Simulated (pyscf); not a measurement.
`[CH3][CH2][ZnH]` + `[H]` [doublet] → `[CH4]` + `[CH2][ZnH]` [doublet], a substitution at C (doublet surface; C–C broken, C–H formed). Single points on ωB97X-D3(BJ)/def2-SVP structures (PySCF, gas phase). Energies in eV from the separated reactants.

Small-basis levels: PySCF, no dispersion term, spherical d functions. AM1 to PM7: differences of heats of formation from MOPAC, which are fitted to 298 K values and so differ in kind from electronic energies by zero-point and thermal terms. Open shells are spin-unrestricted. 

| level | barrier | reaction energy |
|---|---|---|
| HF/3-21G | 2.04 | -1.15 |
| MP2/6-31G*+LANL2DZ | (withheld) | -0.56 |
| SVWN5/6-31G*+LANL2DZ | 0.95 | -0.60 |
| BP86/6-31G*+LANL2DZ | 1.07 | -1.05 |
| PBE/6-31G*+LANL2DZ | 1.19 | -0.84 |
| B3LYP/STO-3G | -0.91 | -4.65 |
| B3LYP/3-21G | 1.25 | -1.07 |
| B3LYP/6-31G*+LANL2DZ | 1.30 | -1.13 |
| B3LYP/6-311+G**+LANL2DZ | 1.24 | -1.17 |
| PBE/def2-SVP | 1.22 | -0.73 |
| B3LYP/def2-SVP | (withheld) | -1.01 |
| PM3 | 1.03 | -1.05 |
| ωB97M-D3(BJ)/def2-TZVP | (withheld) | -1.01 |

Problem. Some entries are withheld; supply them.

Solution. 
- MP2/6-31G*+LANL2DZ, barrier: 2.11
- B3LYP/def2-SVP, barrier: 1.33
- ωB97M-D3(BJ)/def2-TZVP, barrier: 1.46

Against the last row the barrier runs from -2.37 (B3LYP/STO-3G) to +0.65 eV (MP2/6-31G*+LANL2DZ). At B3LYP/STO-3G this geometry lies under one side, so the entry may be no barrier of that level: it is a single point on another level's saddle. ωB97M-D3(BJ)/def2-TZVP has limits of its own. The same reactants have a lower exit, to •H₂C–CH₂–ZnH + H₂ (barrier +0.33 eV at ωB97M-D3(BJ)/def2-TZVP, against +1.46 eV here). •H₂C–ZnH lies 1.08 eV over its isomer [H₃C–Zn]• (electronic energy, ωB97M-D3(BJ)/def2-TZVP). One saddle was located; it need not be the lowest between these sides. The angle at the attacked C is 178°. In the def2 sets elements up to Kr have no core potential.
